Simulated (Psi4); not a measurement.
CH$_{4}$, charge -1, doublet, at the geometry of the source list (a state made from the parent by changing its charge; the spin is typed, not shown lowest) (a gas-phase anion, which may not be bound at this level). Base run: SVWN/pcseg-1 (Psi4).

Geometry (Å):
```xyz
5

C      0.0000     0.0000     0.0000
H     -0.7064    -0.2820    -0.7687
H      0.1151     1.0752     0.0070
H     -0.3647    -0.3297     0.9631
H      0.9560    -0.4635    -0.2014
```
Charge -1, spin multiplicity 2.
Orbitals are unrestricted.
All else is at Psi4's defaults (density fitting; Cartesian or spherical functions as each basis is defined).

Each row names what was changed in the base input (with any setting that the change needs).

```json
[
 {"change": "base", "basis functions": "34", "E (Eh)": "-40.17036", "core-seconds (rough)": "5"},
 {"change": "basis = 3-21G", "basis functions": "17", "E (Eh)": "-39.85395", "core-seconds (rough)": "4"},
 {"change": "basis = 6-31G", "basis functions": "17", "E (Eh)": "-40.09546", "core-seconds (rough)": "4"},
 {"change": "basis = def2-SV(P)", "basis functions": "…", "E (Eh)": "…", "core-seconds (rough)": "4"},
 {"change": "basis = 6-31G*", "basis functions": "23", "E (Eh)": "-40.10330", "core-seconds (rough)": "4"},
 {"change": "basis = cc-pVDZ", "basis functions": "34", "E (Eh)": "-40.15299", "core-seconds (rough)": "4"},
 {"change": "basis = 6-311+G(2d,p)", "basis functions": "51", "E (Eh)": "-40.26533", "core-seconds (rough)": "5"},
 {"change": "basis = def2-SVPD", "basis functions": "…", "E (Eh)": "…", "core-seconds (rough)": "4"},
 {"change": "basis = aug-cc-pVDZ", "basis functions": "…", "E (Eh)": "…", "core-seconds (rough)": "5"},
 {"change": "basis = def2-TZVPD", "basis functions": "…", "E (Eh)": "…", "core-seconds (rough)": "5"},
 {"change": "basis = pcseg-2", "basis functions": "86", "E (Eh)": "-40.25103", "core-seconds (rough)": "9"},
 {"change": "basis = def2-QZVP", "basis functions": "177", "E (Eh)": "-40.24860", "core-seconds (rough)": "20"},
 {"change": "basis = def2-QZVPP", "basis functions": "177", "E (Eh)": "-40.24860", "core-seconds (rough)": "20"}
]
```

### Question
What belongs in the gaps?

### Answer

- basis = def2-SV(P), basis functions: 22
- basis = def2-SV(P), E (Eh): -40.12132
- basis = def2-SVPD, basis functions: 52
- basis = def2-SVPD, E (Eh): -40.20187
- basis = aug-cc-pVDZ, basis functions: 59
- basis = aug-cc-pVDZ, E (Eh): -40.27869
- basis = def2-TZVPD, basis functions: 73
- basis = def2-TZVPD, E (Eh): -40.26670

Totals compare only among sets that treat the same electrons; sets with core potentials leave the core out.

Open shells are given as the SCF converged; they aren't shown to be the lowest states, and a large step between rows can be another state.

A gas-phase anion may not be bound at this level; its values then depend on the basis.
